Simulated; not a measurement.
in.yaml

```yaml
crystal:
  periodic: [false, false, false]
  atoms:
    - {symbol: Si, position_ang: [0.000000, 0.000000, 0.000000]}
    - {symbol: F, position_ang: [0.000000, 0.000000, 2.111000]}
basis:
  gaussian: {orbitals: 6-31G}
total_charge: 1
magnetization: {spin_polarized: false}
correlation: {method: ccsdtq, electrons: outside_noble_gas}
```

```sh
$ dft run in.yaml --threads 1 --pin off --events-out ev --progress --plain --max-ram 2393MiB
```

Roughly how long does this take on 1 thread of Arm Neoverse V2, shared host, and how much host memory?

6 s wall and 0.15 GiB.

```
385 factors; integrals over basis functions are off by at most 3.1e-8 eV
mean field evaluation 1: about -10545.6835 eV, gradient 7.4e1 eV
mean field evaluation 2: about -10545.6937 eV, gradient 7.4e1 eV
mean field evaluation 4: about -10555.7937 eV, gradient 9.0e0 eV
mean field evaluation 8: about -10556.3709 eV, gradient 4.4e-1 eV
mean field evaluation 16: about -10545.6835 eV, gradient 7.4e1 eV
mean field -10556.37297824 eV, -387.9395515835 hartree, gradient 2.6e-6 eV, S^2 0.000000; 0 other end points of the search recorded, 0 dependent functions left out; unrestricted orbitals would lower it
6 core orbitals not correlated: weight in the atoms' cores, before any rotation towards them, 1.000 or more for the frozen orbitals, at most 0.000 for the correlated occupied ones
reference -10556.37297824 eV, -387.9395515835 hartree; 5, 5 occupied and 11, 11 virtual orbitals, 385 factors
second order -5.00293040 eV of doubles, -0.00000000 eV of singles
cycle   1  -4.67182364 eV  change    3.3e-1 eV  update   1.9e-1
cycle   2  -5.14722632 eV  change   -4.8e-1 eV  update   2.0e-1
cycle   3  -5.35977621 eV  change   -2.1e-1 eV  update   8.3e-2
cycle   4  -5.47465739 eV  change   -1.1e-1 eV  update   8.1e-2
cycle   5  -5.46707813 eV  change    7.6e-3 eV  update   3.3e-2
cycle   6  -5.47991053 eV  change   -1.3e-2 eV  update   9.9e-2
cycle   7  -5.51812072 eV  change   -3.8e-2 eV  update   3.2e-2
cycle   8  -5.51452522 eV  change    3.6e-3 eV  update   6.2e-2
cycle   9  -5.51530113 eV  change   -7.8e-4 eV  update   2.9e-2
cycle  10  -5.51479938 eV  change    5.0e-4 eV  update   1.3e-2
cycle  11  -5.51440588 eV  change    3.9e-4 eV  update   4.5e-3
cycle  12  -5.51490164 eV  change   -5.0e-4 eV  update   4.2e-3
cycle  13  -5.51515181 eV  change   -2.5e-4 eV  update   1.5e-3
cycle  14  -5.51491387 eV  change    2.4e-4 eV  update   1.2e-3
cycle  15  -5.51492486 eV  change   -1.1e-5 eV  update   1.6e-3
cycle  16  -5.51499352 eV  change   -6.9e-5 eV  update   2.0e-4
cycle  17  -5.51500236 eV  change   -8.8e-6 eV  update   4.0e-4
cycle  18  -5.51498163 eV  change    2.1e-5 eV  update   9.3e-5
cycle  19  -5.51497549 eV  change    6.1e-6 eV  update   7.9e-5
cycle  20  -5.51497450 eV  change    9.9e-7 eV  update   1.9e-5
cycle  21  -5.51497483 eV  change   -3.3e-7 eV  update   1.3e-5
cycle  22  -5.51497426 eV  change    5.7e-7 eV  update   4.8e-6
cycle  23  -5.51497370 eV  change    5.6e-7 eV  update   2.0e-6
cycle  24  -5.51497391 eV  change   -2.1e-7 eV  update   1.8e-6
cycle  25  -5.51497413 eV  change   -2.2e-7 eV  update   6.7e-7
Total energy: -10561.88795236 eV, -388.1422231446 hartree
```

The T1 diagnostic is 0.050.

For the same geometry and basis full CI lies 4.8 meV higher.
